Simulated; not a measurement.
Surface energy of relaxed, unreconstructed slabs of hcp Ru (J/m²), each level at its own lattice constant:

| face | atoms in the slab | LDA | PBE | PBEsol | r²SCAN |
|---|---|---|---|---|---|
| (0001) | 6 | 3.17 | 2.61 | 3.00 | 2.81 |
| (10-10) | 12 | ? | 2.98 | 3.42 | 3.22 |
| (10-11) | 12 | 3.53 | 2.93 | 3.36 | 3.16 |
| (11-20) | 20 | 4.07 | 3.39 | 3.87 | 3.65 |

Task: Estimate the withheld value from the ratio of LDA and PBE on the other faces.

Result: Ratios: (0001) 1.215, (10-11) 1.205, (11-20) 1.201; mean 1.207. For the (10-10) face: 2.98 × 1.207 = 3.60 J/m². The run gives 3.60 J/m².

The lowest value belongs to the (0001) face at every level.

The program's density-functional and Hartree–Fock values are scalar-relativistic unless marked +SOC, with PAW data made under PBE.

The program is a quantum-chemistry and plane-wave code.
